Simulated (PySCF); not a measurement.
One ligand changed at a time: Pt(CO)3L. Isolated molecules, 0 K electronic values unless said otherwise. One relaxed conformer stands for each flexible species; it need not be the lowest. Multiplicities are imposed; where one is given, others were not computed. Strings in code marks are SMILES.

Computed with B3LYP-D3(BJ)/def2-TZVP // TPSS-D3(BJ)/def2-SVP run with PySCF. All candidates: neutral, multiplicity 1. B3LYP has the VWN-RPA correlation part, as in Gaussian. 

| Quantity | Value |
|---|---|
| dipole moment | 4.03 D |
| HOMO–LUMO gap | 9.57 eV |
| HOMO | -9.14 eV |

Problem. Say which member has these values.
(A) `CC#N`
(B) `[C-]#[S+]`
(C) [Pt(CO)3(C2H4)]
(D) `c1ccncc1`

Solution. A, `CC#N`. The others give `[C-]#[S+]`: 1.86 D, 6.06 eV, -8.69 eV; [Pt(CO)3(C2H4)]: 2.74 D, 5.16 eV, -6.90 eV; `c1ccncc1`: 2.24 D, 6.09 eV, -7.20 eV
